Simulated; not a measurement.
# BN (triplet): trial inputs and their diagnosis at distance B1–N2 = 2.839 Å, part 2 of 2

Gaussian basis; the settings change from run to run.

### 3 Attempt 2

The input, in.yaml:

```yaml
crystal:
  periodic: [false, false, false]
  atoms:
    - {symbol: B, position_ang: [0.000000, 0.000000, 0.000000]}
    - {symbol: N, position_ang: [0.000000, 0.000000, 2.839000]}
basis:
  gaussian: {orbitals: 6-31G}
magnetization: {spin_polarized: false, initial_magnetization: 2}
hamiltonian: {xc: {name: B3LYP}}
correlation: {method: bccd_t, electrons: all}
multiplicity: 3
```

The run is started by

```bash
$ dft run in.yaml --threads 1 --pin off --events-out ev --progress --plain --max-ram 2393MiB
```

The log of the run:

```text
Error: YAML parse error: error: line 11 column 1: unknown field `multiplicity`, expected one of crystal, accuracy, basis, kpoints, hamiltonian, magnetization, projection, total_charge, correlation, batch, efield, external_charges, scf, relax, neb, saddle, md, ramp, phonons, dielectric, real_time, elastic, magnetic_configurations, gw, evaluate, workflow, output, checkpoint, execution
  --> <input>:11:1
   |
 9 | hamiltonian: {xc: {name: B3LYP}}
10 | correlation: {method: bccd_t, electrons: all}
11 | multiplicity: 3
   | ^ unknown field `multiplicity`, expected one of crystal, accuracy, basis, kpoints, hamiltonian, magnetization, projection, total_charge, correlation, batch, efield, external_charges, scf, relax, neb, saddle, md, ramp, phonons, dielectric, real_time, elastic, magnetic_configurations, gw, evaluate, workflow, output, checkpoint, execution
```

Run time: 0.03 s. Hardware: 1 thread of Arm Neoverse V2, shared host.

**Diagnosis.** The run was refused. The input holds a key that the program doesn't read here. Fix: remove it or spell it as the reference does.

### 4 Attempt 3

The input, in.yaml:

```yaml
crystal:
  periodic: [false, false, false]
  atoms:
    - {symbol: B, position_ang: [0.000000, 0.000000, 0.000000]}
    - {symbol: N, position_ang: [0.000000, 0.000000, 2.839000]}
basis:
  gaussian: {orbitals: 6-31G}
magnetization: {spin_polarized: true, initial_magnetization: 3}
correlation: {method: ccsd, electrons: all}
scf: {lower_state_search: off}
```

Same command.

The log of the run:

```text
Error: a molecule whose nuclei and cores have a total charge of 12 cannot have a net charge of 0 together with 3 unpaired electrons
```

It took 0.03 s on 1 thread of Arm Neoverse V2, shared host.

**Diagnosis.** The run was refused. The number of unpaired electrons doesn't fit the electron count. To mend it, make charge and initial_magnetization agree.

### 5 How the runs ended

What follows sums up all 2 parts.

```
attempt              level          ended                                                                          cause    time
      1   CCSDT(Q)/B/6-31G  not converged  not converged in 300 cycles: update norm 3.327e-6, energy change -1.034e-6 eV   8.5 s
      2      BCCD(T)/6-31G        refused                       the input holds a key that the program doesn't read here  0.03 s
      3  CCSD on UHF/6-31G        refused                the number of unpaired electrons doesn't fit the electron count  0.03 s
```

1 not converged, 2 refused.
